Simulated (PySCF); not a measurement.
All of these have the formula C7H6N2. Level of theory: PySCF, TDDFT CAM-B3LYP/def2-SVPD, vertical, gas phase, core orbitals frozen in the response. Geometries: GFN2-xTB; one conformer of each isolated species. Triplets are in the Tamm–Dancoff approximation. 'Strongest' means the level of largest summed f among the lowest 8 singlets; it needn't be the same kind of state in each.

Question: Rank by computed energy of the strongest computed level, lowest first.
A. `CC#Cc1cncnc1`
B. `N#Cc1ccc(N)cc1`
C. `c1ccn2cncc2c1`
D. `[H]/N=C(C#CC#C)/C=N\C`

Answer: A (5.33 eV), D (6.07 eV), C (6.31 eV), B (6.93 eV).

```
               SMILES  strongest (eV)  f (S1)  first f ≥ 0.01 (nm)  f (strongest)  T1 (eV)      S1 mainly
         CC#Cc1cncnc1            5.33   0.006                  236           0.40     3.69  H-1→L+1 (91%)
[H]/N=C(C#CC#C)/C=N\C            6.07   0.000                  279           0.31     2.65      H→L (83%)
        c1ccn2cncc2c1            6.31   0.055                  315           0.64     2.78      H→L (96%)
       N#Cc1ccc(N)cc1            6.93   0.024                  257           0.64     3.52    H→L+1 (85%)
```

H and L stand for HOMO and LUMO.

- `CC#Cc1cncnc1`: Löwdin shares by element: HOMO carbon 67% or more (atoms not listed hold the other 33%); LUMO carbon 56% or more (atoms not listed hold the other 44%).
- `[H]/N=C(C#CC#C)/C=N\C`: Löwdin shares by element: HOMO nitrogen 56%, carbon 23% or more (atoms not listed hold the other 21%); LUMO carbon 38% or more, nitrogen 24% or more (atoms not listed hold the other 38%).
- `c1ccn2cncc2c1`: Löwdin shares by element: HOMO carbon 57% or more (atoms not listed hold the other 43%); LUMO carbon 68% or more (atoms not listed hold the other 32%).
- `N#Cc1ccc(N)cc1`: Löwdin shares by element: HOMO carbon 38% or more, nitrogen 23% or more (atoms not listed hold the other 39%); LUMO carbon 43% or more, nitrogen 11% or more (atoms not listed hold the other 46%).

Time and hardware: 4 timed runs behind this (TDDFT CAM-B3LYP/def2-SVPD; inputs of 15 atoms) needed 38 to 88 s of wall time each, on one thread (processor not recorded).
